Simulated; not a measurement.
Species: 2-fluoro-1-methylpyrrole, C5H6FN, charge 0, multiplicity 1. 
Coordinates optimised at B3LYP-D3(BJ)/def2-TZVP:
```
N
C 1 1.3616
F 2 1.3364 1 118.83
C 2 1.3656 3 130.25 1 -179.73
H 4 1.0756 2 126.40 3 0.62
C 1 1.3824 2 107.47 3 179.70
C 6 1.3709 1 108.24 2 0.49
H 6 1.0759 7 131.34 4 -179.94
H 7 1.0768 6 125.76 8 -0.56
C 1 1.4476 2 125.73 3 4.13
H 10 1.0881 1 108.86 2 -157.43
H 10 1.0883 11 108.82 1 -119.73
H 10 1.0922 11 109.03 12 -118.51
```
Charge 0, spin multiplicity 1.


Property: enthalpy of formation at 298 K (from the atomisation energy, B3LYP-D3(BJ)/def2-TZVP harmonic zero-point and thermal terms from the program, and the atoms' enthalpies of formation in the G2/97 table; no spin-orbit terms, and no core term in the frozen-core levels), in eV. Valence correlation only, unless marked. UHF or UKS for open shells. Spin-orbit coupling is left out. No relativistic terms. The coupled-cluster limit lacks core correlation, which all-electron functionals hold. CBS marks a two-point X^-3 extrapolation of the correlation energy; Hartree-Fock from the larger set.

```csv
level,program,enthalpy of formation at 298 K (eV)
HF/6-31G,unnamed code,19.53
```

Problem. What does CCSD(T)/CBS(cc-pVTZ,cc-pVQZ) give?

Solution. -0.59 eV, so HF/6-31G differs from it by 20.12 eV.
